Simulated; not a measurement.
**BNH2 (SMILES B[N]) at 6 levels**

Wanted: a comparison of 6 runs (U-r2SCAN/STO-3G, U-r2SCAN0/STO-3G, U-wB97X/STO-3G, UB3LYP/STO-3G, UBHLYP/STO-3G, UCCSD/STO-3G) of BNH2. 

The results are computed with an electronic-structure code.

50 further runs of the same task are left out: 50 set aside as unsound or not needed.

### 1 The structure to begin with

The species is BNH2 (4 atoms), meant as a triplet with charge 0. SMILES: `B[N]`. The H4–B1 distance was set to 2.960 Å, away from the relaxed value. At this shape a bond of the SMILES string is far longer than usual.

Bond lengths: B1–N2 1.312 Å, B1–H3 1.184 Å. Angles: N2–B1–H3 118.7°.

### 2 A single-point energy at U-r2SCAN/STO-3G (run 1)

molecule.yaml

```yaml
crystal:
  periodic: [false, false, false]
  atoms:
    - symbol: B
      position_ang: [-0.165712, -0.972157, 1.452711]
    - symbol: "N"
      position_ang: [0.911818, -1.170397, 2.174321]
    - symbol: H
      position_ang: [-1.186882, -1.452727, 1.811241]
    - symbol: H
      position_ang: [0.050890, 0.659060, -1.008340]
basis:
  gaussian: {orbitals: STO-3G}
magnetization: {spin_polarized: true, initial_magnetization: 2}
hamiltonian: {xc: r2scan}
accuracy: high
```

The run is started by

```sh
$ dft run molecule.yaml --threads 1 --pin off --max-ram 2610MiB --events-out events.jsonl --progress --plain --runs-dir runs
```

The program printed:

```text
Warning: RAYON_NUM_THREADS=1 ignored (pool sized by the plan → 1); use --threads N
Functional definition: r2SCAN
  name "r2SCAN"
  parameter k0 = 0.174
  parameter k1 = 0.065
  parameter a1 = 4.9479
  exchange = r2scan_x(k0 = k0, k1 = k1, a1 = a1)
  correlation = r2scan_c
187 factors; integrals over basis functions are off by at most 8.2e-9 eV
mean field evaluation 1: about -2160.0088 eV, gradient 1.6e1 eV
mean field evaluation 2: about -2130.3637 eV, gradient 6.9e1 eV
mean field evaluation 4: about -2161.9210 eV, gradient 1.2e0 eV
mean field evaluation 8: about -2161.8851 eV, gradient 3.9e-2 eV
mean field evaluation 16: about -2161.8853 eV, gradient 3.2e-5 eV
mean field evaluation 32: about -2161.8090 eV, gradient 2.3e0 eV
mean field -2161.88528341 eV, -79.4478187869 hartree, gradient 5.8e-8 eV, S^2 2.014389; 4 other end points of the search recorded, 0 dependent functions left out
reference -2161.88528421 eV, -79.4478188161 hartree; 8, 6 occupied and 4, 6 virtual orbitals, 187 factors
Total energy: -2161.88528421 eV, -79.4478188161 hartree
```

It took 2.9 s on 1 thread of Arm Neoverse V1, shared host; peak memory 0.17 GiB.

### 3 A single-point energy at U-r2SCAN0/STO-3G (run 2)

run.yaml

```yaml
crystal:
  periodic: [false, false, false]
  atoms:
    - {symbol: B, position_ang: [-0.165712, -0.972157, 1.452711]}
    - {symbol: "N", position_ang: [0.911818, -1.170397, 2.174321]}
    - {symbol: H, position_ang: [-1.186882, -1.452727, 1.811241]}
    - {symbol: H, position_ang: [0.050890, 0.659060, -1.008340]}
basis:
  gaussian: {orbitals: STO-3G}
accuracy: high
magnetization: {spin_polarized: true, initial_magnetization: 2}
hamiltonian: {xc: {name: r2SCAN0}}
```

The run is started by

```sh
$ dft run run.yaml --threads 1 --pin off --max-ram 2610MiB --events-out events.jsonl --progress --plain --runs-dir runs
```

The program printed:

```text
Warning: RAYON_NUM_THREADS=1 ignored (pool sized by the plan → 1); use --threads N
Functional definition: r2SCAN0
  name "r2SCAN0"
  parameter a = 0.25
[... 3 set-up lines as earlier in the session ...]
  exchange = (1 - a)*r2scan_x(k0 = k0, k1 = k1, a1 = a1) + a*exact_x
[... 1 set-up line as earlier in the session ...]
187 factors; integrals over basis functions are off by at most 8.2e-9 eV
mean field evaluation 1: about -2159.5125 eV, gradient 1.7e1 eV
mean field evaluation 2: about -2145.4794 eV, gradient 5.2e1 eV
mean field evaluation 4: about -2161.5453 eV, gradient 5.8e-1 eV
mean field evaluation 8: about -2161.5257 eV, gradient 9.8e-2 eV
mean field evaluation 16: about -2161.5267 eV, gradient 6.7e-4 eV
mean field evaluation 32: about -2161.5267 eV, gradient 3.4e-8 eV
mean field -2161.52667901 eV, -79.4346403184 hartree, gradient 3.4e-8 eV, S^2 2.024530; 4 other end points of the search recorded, 0 dependent functions left out
reference -2161.52667961 eV, -79.4346403403 hartree; 8, 6 occupied and 4, 6 virtual orbitals, 187 factors
Total energy: -2161.52667961 eV, -79.4346403403 hartree
```

It took 3.9 s on 1 thread of Arm Neoverse V1, shared host; peak memory 0.17 GiB.

Run 3 isn't shown in full; the table further down has it.

### 4 The energy at UB3LYP/STO-3G (run 4)

job.yaml

```yaml
basis:
  gaussian: {orbitals: STO-3G}
crystal:
  periodic: [false, false, false]
  atoms:
    - {symbol: B, position_ang: [-0.165712, -0.972157, 1.452711]}
    - {symbol: N, position_ang: [0.911818, -1.170397, 2.174321]}
    - {symbol: H, position_ang: [-1.186882, -1.452727, 1.811241]}
    - {symbol: H, position_ang: [0.050890, 0.659060, -1.008340]}
total_charge: 0
magnetization: {spin_polarized: true, initial_magnetization: 2}
hamiltonian: {xc: {name: B3LYP}}
accuracy: high
```

The run is started by

```sh
$ dft run job.yaml --threads 1 --pin off --max-ram 2610MiB --events-out events.jsonl --progress --plain --runs-dir runs
```

The program printed:

```text
Warning: RAYON_NUM_THREADS=1 ignored (pool sized by the plan → 1); use --threads N
Functional definition: B3LYP
  name "B3LYP"
  parameter a0 = 0.2
  parameter ax = 0.72
  parameter ac = 0.81
  exchange = (1 - a0 - ax)*slater_x + ax*b88_x + a0*exact_x
  correlation = (1 - ac)*vwn_rpa_c + ac*lyp_c
187 factors; integrals over basis functions are off by at most 8.2e-9 eV
mean field evaluation 1: about -2160.9037 eV, gradient 1.7e1 eV
mean field evaluation 2: about -2138.0442 eV, gradient 6.4e1 eV
mean field evaluation 4: about -2163.0132 eV, gradient 8.4e-1 eV
mean field evaluation 8: about -2162.9864 eV, gradient 4.3e-2 eV
mean field evaluation 16: about -2162.9865 eV, gradient 4.8e-5 eV
mean field evaluation 32: about -2162.2226 eV, gradient 3.1e0 eV
mean field -2162.98654987 eV, -79.4882895827 hartree, gradient 9.7e-9 eV, S^2 2.009000; 4 other end points of the search recorded, 0 dependent functions left out
reference -2162.98657641 eV, -79.4882905579 hartree; 8, 6 occupied and 4, 6 virtual orbitals, 187 factors
Total energy: -2162.98657641 eV, -79.4882905579 hartree
```

Run time: 1.3 s. Hardware: 1 thread of Arm Neoverse V1, shared host; peak memory 0.1 GiB.

Run 5 isn't shown in full; the table further down has it.

### 5 A single-point energy at UCCSD/STO-3G (run 6)

input.yaml

```yaml
crystal:
  periodic: [false, false, false]
  atoms:
    - {symbol: B, position_ang: [-0.165712, -0.972157, 1.452711]}
    - {symbol: "N", position_ang: [0.911818, -1.170397, 2.174321]}
    - {symbol: H, position_ang: [-1.186882, -1.452727, 1.811241]}
    - {symbol: H, position_ang: [0.050890, 0.659060, -1.008340]}
basis:
  gaussian:
    orbitals: STO-3G
scf:
  omitted_lower_state_checks: [cluster_reference, increment]
correlation:
  method: ccsd
  frozen_orbitals: {B: 1, H: 0, "N": 1}
total_charge: 0
magnetization:
  spin_polarized: true
  initial_magnetization: 2
accuracy: high
```

The run is started by

```sh
$ dft run input.yaml --threads 1 --pin off --max-ram 2610MiB --events-out events.jsonl --progress --plain --runs-dir runs
```

The program printed:

```text
Warning: RAYON_NUM_THREADS=1 ignored (pool sized by the plan → 1); use --threads N
[... 17 lines left out ...]
2 core orbitals not correlated: weight in the atoms' cores, before any rotation towards them, 1.000 or more for the frozen orbitals, at most 0.000 for the correlated occupied ones
[... 43 lines left out ...]
Total energy: -2153.31521102 eV, -79.1328744356 hartree
Checks for a lower state left out: cluster_reference, increment
```

Wall time 0.38 s (1 thread of Arm Neoverse V1, shared host).

### 6 Overview of the runs

| run | level | frozen core orbitals | energy (Eh) | ⟨S²⟩ | wall time |
| --- | --- | --- | --- | --- | --- |
| 1 | U-r2SCAN/STO-3G | – | -79.447819 | 2.014 | 2.9 s |
| 2 | U-r2SCAN0/STO-3G | – | -79.434640 | 2.025 | 3.9 s |
| 3 | U-wB97X/STO-3G | – | -79.463581 | 2.013 | 12 s |
| 4 | UB3LYP/STO-3G | – | -79.488291 | 2.009 | 1.3 s |
| 5 | UBHLYP/STO-3G | – | -79.436870 | 2.023 | 1.4 s |
| 6 | UCCSD/STO-3G | 2 | -79.132874 | 2.628 | 0.38 s |

### 7 Summary of results

| quantity | value |
| --- | --- |
| run 6: total energy | -79.13287 Eh |
| run 6: correlation energy (2 core orbitals frozen) | -98.1 mEh |
| run 6: ⟨S²⟩ of the reference determinant | 2.628 |
| run 6: T1 diagnostic | 0.096 |

In words: Totals of different functionals can't be ranked against each other. In runs 1, 2, 3, 4, 5, 6 the basis is minimal, so the values are rough. Spin contamination of the reference: run 6 ⟨S²⟩ = 2.63. Where it is this large, the reference is a mixture of spin states, and values that rest on it are in doubt. All runs together took 22 s, the longest 12 s.
